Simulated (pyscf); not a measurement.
## Four-centre exchange: H₃C–Al(OH)–OH + water (H₂O) → methanol (H₃C–OH) + HO–AlH–OH

Gas phase, singlet surface, charge 0. Bonds broken: C1–Al2, O10–H11. Bonds formed: C1–O10, Al2–H11. Single points on ωB97X-D3(BJ)/def2-SVP structures (PySCF, gas phase).

Transition state (Å):

```xyz
12

C      0.8260     0.9284     0.3476
Al    -1.5270     0.0140     0.1652
O     -1.2842    -1.6598    -0.0021
O     -2.2485     1.0821    -0.9361
H      1.4021    -0.0005     0.2500
H      1.3014     1.6878     0.9733
H      0.4888     1.3490    -0.6115
H     -1.5726    -2.2481    -0.7012
H     -2.8268     0.9053    -1.6780
O     -0.8489     0.7569     1.6166
H     -2.2529     0.3436     2.0811
H     -0.4228     0.0897     2.1869
```

One imaginary mode, 1047i cm⁻¹; descent along it reached the two sides named, in the forms told below.

| bond | change | reactant side (Å) | saddle | product side |
|---|---|---|---|---|
| C1–Al2 | breaks | 1.954 | 2.531 | 2.9 |
| O10–H11 | breaks | 0.981 | 1.535 | 2.8 |
| C1–O10 | forms | 3.1 | 2.108 | 1.442 |
| Al2–H11 | forms | 2.269 | 2.075 | 1.592 |

Electronic energies relative to the separated reactants (kcal/mol):

```tsv
level	barrier	reaction energy	reverse barrier
ωB97X-D3(BJ)/def2-TZVP	97.3	+23.4	73.9
PBE/def2-TZVP	74.1	+22.6	51.4
r²SCAN/def2-TZVP	78.1	+23.7	54.4
B3LYP-D3(BJ)/def2-TZVP	83.0	+22.3	60.8
PBE0-D3(BJ)/def2-TZVP	86.7	+23.3	63.4
M06-2X/def2-TZVP	93.1	+23.9	69.3
ωB97M-D3(BJ)/def2-TZVP	93.7	+23.4	70.3
HF/def2-TZVP	128.1	+18.6	109.5
```

With ωB97M-D3(BJ)/def2-TZVP energies and thermal terms (ideal gas, 1 atm, RRHO with modes under 100 cm⁻¹ raised to 100, one conformer, R ln 2 for chiral ones without a mode under 150 cm⁻¹), in kcal/mol:

```tsv
T (K)	ΔH‡	ΔG‡	ΔH	ΔG
298	90.0	100.1	+23.2	+23.3
600	90.7	110.2	+22.3	+23.7
900	91.8	119.7	+22.0	+24.5
1200	92.8	128.8	+22.0	+25.4
```

On the reactant side the descent ends in an adduct with a Al–O contact (not fully relaxed), 20.9 kcal/mol under the separated species and 118.2 kcal/mol under the saddle at ωB97X-D3(BJ)/def2-TZVP. On the product side the descent ends in an adduct with a Al–O contact (not fully relaxed), 25.0 kcal/mol under the separated species and 98.9 kcal/mol under the saddle at ωB97X-D3(BJ)/def2-TZVP. The same reactants have a lower exit, to CH₄ + HO–Al(OH)–OH (barrier -0.1 kcal/mol at ωB97M-D3(BJ)/def2-TZVP, against +93.7 kcal/mol here). This is the saddle that the search found; another between the same sides may lie lower. The closed-shell solution at the saddle is unstable to symmetry breaking, while those of the separate reactants and products are stable. A lower broken-symmetry solution thus exists at the saddle's geometry, and all barriers here are those of the closed-shell one; the reaction energies aren't touched by this.
